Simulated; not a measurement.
Input file for the program: R-CCSD(T)/aug-cc-pV(T+d)Z on H2O (SMILES O) with ghost functions, monomers drawn apart or pushed together. Files ending in .json are basis or fitting sets from the Basis Set Exchange.

Input:
```yaml
crystal:
  periodic: [false, false, false]
  atoms:
    - {symbol: O, position_ang: [0.26315868, -0.07788423, -0.54251780]}
    - {symbol: H, position_ang: [0.12421123, 0.00005789, 0.41181916]}
    - {symbol: H, position_ang: [1.14486876, 0.27479035, -0.69841306]}
basis:
  gaussian:
    orbitals: aug-cc-pV_T+d_Z.json
    ghost_atoms:
      - {symbol: P, position_ang: [-0.54795817, 0.16219132, 3.30038656]}
      - {symbol: H, position_ang: [0.08775919, -0.55488373, 4.34282704]}
      - {symbol: H, position_ang: [-0.67543813, 1.35749425, 4.04874368]}
      - {symbol: H, position_ang: [-1.84546134, -0.30692360, 3.61673656]}
magnetization: {spin_polarized: false}
correlation: {method: ccsd_t, electrons: outside_noble_gas}
scf: {lower_state_search: off}
```

The head of its log:

```
WARN dft: RAYON_NUM_THREADS=2 ignored (pool sized by the plan → 2); use --threads N
Functional definition: HF
these checks for a lower state are left out or cut short: stability, starts, cluster_reference, orbital_swaps, neighbouring_geometries, increment
integrals: 1.01 GiB planned
1211 factors; integrals over basis functions are off by at most 1.1e-3 eV
mean field: 0.46 GiB planned
mean field evaluation 1: about -2067.8213 eV, gradient 3.4e1 eV
mean field evaluation 2: about -2067.8212 eV, gradient 3.4e1 eV
mean field evaluation 4: about -2069.6910 eV, gradient 1.4e0 eV
mean field evaluation 8: about -2069.6988 eV, gradient 4.6e-5 eV
mean field -2069.69877243 eV, -76.0600269945 hartree, gradient 2.5e-6 eV, S^2 0.000000; 0 other end points of the search recorded, 0 dependent functions left out
1 core orbitals not correlated
reference -2069.69877243 eV, -76.0600269945 hartree; 4, 4 occupied and 211, 211 virtual orbitals, 1211 factors
```

Q: What total energy does the run end on?

A: -76.3424 hartree (reference determinant -76.0600, T1 diagnostic 0.010).
